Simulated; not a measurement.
Input (BHLYP/def2-TZVPD):

Input:
```yaml
crystal:
  periodic: [false, false, false]
  atoms:
    - {symbol: Si, position_ang: [0.00120404, 0.00180886, 1.38646730]}
    - {symbol: Si, position_ang: [-0.00120404, -0.00180886, -1.38646730]}
    - {symbol: H, position_ang: [0.00036886, 1.45904824, 1.58578438]}
    - {symbol: H, position_ang: [-1.25989583, -0.72729025, 1.58973123]}
    - {symbol: H, position_ang: [1.26366332, -0.72554387, 1.58753743]}
    - {symbol: H, position_ang: [-0.02742193, -1.45881578, -1.58576119]}
    - {symbol: H, position_ang: [-1.24993550, 0.74885627, -1.58757977]}
    - {symbol: H, position_ang: [1.27322108, 0.70374539, -1.58971209]}
basis:
  gaussian:
    orbitals: def2-TZVPD
hamiltonian:
  xc: {name: BHLYP}
total_charge: 1
magnetization: {spin_polarized: true, initial_magnetization: 1}
output: {forces: true}
```

End of the output:

```
mean field evaluation 4: about -15843.5587 eV, gradient 1.2e-1 eV
mean field evaluation 8: about -15843.5827 eV, gradient 1.5e-2 eV
mean field -15843.58272179 eV, -582.2409258596 hartree, gradient 4.4e-5 eV, S^2 0.752992; 0 other end points of the search recorded, 0 dependent functions left out
the calculation of the forces begins
reference -15843.58290447 eV, -582.2409325730 hartree; 17, 16 occupied and 123, 124 virtual orbitals, 932 factors
Total energy: -15843.58290447 eV, -582.2409325730 hartree
Atom 0 at     0.001204     0.001809     1.386467 Å, force    -0.000119    -0.000166    -0.120073 eV/Å
Atom 1 at    -0.001204    -0.001809    -1.386467 Å, force     0.000121     0.000164     0.120073 eV/Å
Atom 2 at     0.000369     1.459048     1.585784 Å, force     0.000669    -0.205256    -0.007474 eV/Å
Atom 3 at    -1.259896    -0.727290     1.589731 Å, force     0.177406     0.103197    -0.008019 eV/Å
Atom 4 at     1.263663    -0.725544     1.587537 Å, force    -0.178092     0.102031    -0.007724 eV/Å
Atom 5 at    -0.027422    -1.458816    -1.585761 Å, force     0.004206     0.205215     0.007474 eV/Å
Atom 6 at    -1.249936     0.748856    -1.587580 Å, force     0.175617    -0.106231     0.007728 eV/Å
Atom 7 at     1.273221     0.703745    -1.589712 Å, force    -0.179807    -0.098955     0.008015 eV/Å
Dipole moment:     0.000000    -0.000000    -0.000000 e Å
```
